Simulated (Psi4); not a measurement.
# TPSS/6-311+G(d,p) run of AlNH3Cl (SMILES [NH2][AlH][Cl])

Aim: the energy change on altering one bond length of AlNH3Cl at TPSS/6-311+G**, from 2 runs. 

The results are computed with Psi4 1.11.

3 further runs of the same task are left out: 2 that didn't finish, 1 set aside as unsound or not needed.

## (1) Starting point

AlNH3Cl: 6 atoms, total charge 0, spin state singlet. SMILES: `[NH2][AlH][Cl]`. The coordinates come from a PBE0-D4/def2-TZVP relaxation.

Bond lengths: N1–Al2 1.756 Å, Al2–Cl3 2.098 Å, N1–H4 1.007 Å, N1–H5 1.007 Å, Al2–H6 1.570 Å. Angles: N1–Al2–Cl3 117.5°, N1–Al2–H6 121.9°, Cl3–Al2–H6 120.6°, Al2–N1–H4 124.3°, Al2–N1–H5 125.0°, H4–N1–H5 110.7°.

## (2) A single-point energy at TPSS/6-311+G(d,p)

Input file job.json:

```json
{
 "schema_name": "qcschema_input",
 "schema_version": 1,
 "molecule": {
  "schema_name": "qcschema_molecule",
  "schema_version": 2,
  "symbols": ["N", "Al", "Cl", "H", "H", "H"],
  "geometry": [-1.19260616, 0.47413228, -1.35833514, 0.9025332, -0.13946179, 1.14063869, 2.67112788, -3.68780053, 1.22000719, -2.14351634, 2.10704463, -1.58510227, -1.61118049, -0.74663079, -2.75692144, 1.45319939, 1.87158475, 3.25221866],
  "molecular_charge": 0,
  "molecular_multiplicity": 1,
  "fix_symmetry": "c1"
 },
 "driver": "energy",
 "model": {
  "method": "tpss",
  "basis": "6-311+G**"
 },
 "keywords": {
  "puream": true,
  "e_convergence": 1e-09,
  "d_convergence": 1e-08,
  "scf_type": "pk",
  "dft_radial_points": 99,
  "dft_spherical_points": 590
 }
}
```

Run with:

```
psi4 --qcschema job.json -n 1 --memory 1600MB
```

stdout:

```text
[...]
  Running in c1 symmetry.
[...]
  Nuclear repulsion =  128.961912902603245
[...]
  Multiplicity = 1
[...]
  Nalpha       = 20
  Nbeta        = 20
[...]
    Number of basis functions: 100
[...]
   @RKS iter   1:  -758.89927114748070   -6.90599e-02   1.07879e-02 DIIS/ADIIS
[...]
   @RKS iter  12:  -759.37264366292516   -2.16005e-12   3.79236e-09 DIIS
[...]
    Orbital Energies [Eh]
    ---------------------
    Doubly Occupied:
       1A   -100.994107     2A    -55.625429     3A    -14.086132
       4A     -9.232004     5A     -7.009720     6A     -7.005631
       7A     -7.004885     8A     -3.995606     9A     -2.569086
      10A     -2.564274    11A     -2.560786    12A     -0.787681
      13A     -0.749091    14A     -0.452558    15A     -0.417114
      16A     -0.349079    17A     -0.312374    18A     -0.297362
      19A     -0.282720    20A     -0.242326
[...]
  @RKS Final Energy:  -759.37264366292516
   => Energetics <=
    Nuclear Repulsion Energy =            128.9619129026032454
    One-Electron Energy =               -1306.0725731995180467
    Two-Electron Energy =                 472.8068063343259837
    DFT Exchange-Correlation Energy =     -55.0687897003363105
    Empirical Dispersion Energy =           0.0000000000000000
    VV10 Nonlocal Energy =                  0.0000000000000000
    Total Energy =                       -759.3726436629251566
[...]
 Multipole Moments:
 ------------------------------------------------------------------------------------
     Multipole            Electronic (a.u.)      Nuclear  (a.u.)        Total (a.u.)
 ------------------------------------------------------------------------------------
 L = 1.  Multiply by 2.5417464519 to convert [e a0] to [Debye]
 Dipole X            :          2.9386458           -3.5163349           -0.5776890
 Dipole Y            :         -3.6427671            4.2530646            0.6102976
 Dipole Z            :          1.6414839           -2.0346911           -0.3932071
 Magnitude           :                                                    0.9277928
[...]
```

The result, in JSON:

```text
{
 "driver": "energy",
 "model": {
  "method": "tpss",
  "basis": "6-311+G**"
 },
 "success": true,
 "return_result": -759.3726436629252,
 "properties": {
  "calcinfo_nbasis": 100,
  "calcinfo_nmo": 100,
  "calcinfo_nalpha": 20,
  "calcinfo_nbeta": 20,
  "calcinfo_natom": 6,
  "nuclear_repulsion_energy": 128.96191290260325,
  "return_energy": -759.3726436629252,
  "scf_one_electron_energy": -1306.072573199518,
  "scf_two_electron_energy": 472.806806334326,
  "scf_xc_energy": -55.06878970033631,
  "scf_dipole_moment": [-0.5776890178351071, 0.6102975575179785, -0.39320710373722156],
  "scf_total_energy": -759.3726436629252,
  "scf_iterations": 12
 }
}
```

Run time: 23 s. Hardware: 1 thread of Intel Xeon 6975P-C (Granite Rapids), shared host; peak memory 0.78 GiB.

## (3) The distorted shape

Input file calc.py:

```python
import psi4

psi4.set_memory('1600 MB')
psi4.set_num_threads(1)
psi4.set_output_file('psi4.out', False)

molecule = psi4.geometry("""
N
Al 1 1.755958
Cl 2 2.098435 1 117.52503
H 1 1.007114 2 124.3232 3 179.99861
H 1 1.5106 4 110.66635 2 179.98815
H 2 1.570356 1 121.85159 4 -0.00771
symmetry c1
""")

options = {'basis': '6-311+G**', 'puream': True, 'e_convergence': 1e-09, 'd_convergence': 1e-08, 'scf_type': 'pk', 'dft_radial_points': 99, 'dft_spherical_points': 590}
psi4.set_options(options)

E, wfn = psi4.energy("tpss", molecule=molecule, return_wfn=True)
print(f'tpss energy: {E:.10f} Eh')
```

Run with:

```
python calc.py
```

psi4.out:

```text
[...]
  Running in c1 symmetry.
[...]
  Nuclear repulsion =  127.116092794224542
[...]
  Multiplicity = 1
[...]
  Nalpha       = 20
  Nbeta        = 20
[...]
    Number of basis functions: 100
[...]
   @RKS iter   1:  -758.71724110972696   -1.58408e-02   1.12528e-02 ADIIS/DIIS
[...]
   @RKS iter  13:  -759.29123321342445   -1.93268e-12   2.55621e-09 DIIS
[...]
    Orbital Energies [Eh]
    ---------------------
    Doubly Occupied:
       1A   -100.992750     2A    -55.627270     3A    -14.114266
       4A     -9.230642     5A     -7.008374     6A     -7.004266
       7A     -7.003514     8A     -3.997183     9A     -2.570484
      10A     -2.565997    11A     -2.562466    12A     -0.755671
      13A     -0.744732    14A     -0.424080    15A     -0.382033
      16A     -0.342253    17A     -0.310131    18A     -0.295912
      19A     -0.282508    20A     -0.237559
[...]
  @RKS Final Energy:  -759.29123321342445
   => Energetics <=
    Nuclear Repulsion Energy =            127.1160927942245422
    One-Electron Energy =               -1302.4885799106446029
    Two-Electron Energy =                 471.0047657024950922
    DFT Exchange-Correlation Energy =     -54.9235117994995505
    Empirical Dispersion Energy =           0.0000000000000000
    VV10 Nonlocal Energy =                  0.0000000000000000
    Total Energy =                       -759.2912332134244480
[...]
 Multipole Moments:
 ------------------------------------------------------------------------------------
     Multipole            Electronic (a.u.)      Nuclear  (a.u.)        Total (a.u.)
 ------------------------------------------------------------------------------------
 L = 1.  Multiply by 2.5417464519 to convert [e a0] to [Debye]
 Dipole X            :         -0.0000587           -0.0001252           -0.0001839
 Dipole Y            :         -2.8781319            3.3588993            0.4807674
 Dipole Z            :          4.0234339           -4.8062281           -0.7827942
 Magnitude           :                                                    0.9186425
[...]
```

On the terminal:

```text
tpss energy: -759.2912332134 Eh
```

Run time: 24 s. Hardware: 1 thread of Intel Xeon 6975P-C (Granite Rapids), shared host; peak memory 0.78 GiB.

## (4) What came out

Level: TPSS/6-311+G**.

```
                                                         quantity          value
                                        first shape: total energy  -759.37264 Eh
                                       first shape: dipole moment         2.36 D
                                         first shape: HOMO energy       -6.59 eV
                                         first shape: LUMO energy       -1.20 eV
                                       first shape: HOMO–LUMO gap        5.40 eV
                                    distorted shape: total energy  -759.29123 Eh
                                   distorted shape: dipole moment         2.33 D
                                     distorted shape: HOMO energy       -6.46 eV
                                     distorted shape: LUMO energy       -2.54 eV
                                   distorted shape: HOMO–LUMO gap        3.93 eV
energy change with the N1–H5 bond stretched from 1.007 to 1.511 Å       2.215 eV
```

With the N1–H5 bond stretched from 1.007 to 1.511 Å the energy rises by 2.22 eV (214 kJ/mol). The first shape isn't relaxed at this level, so the change isn't measured from a minimum.
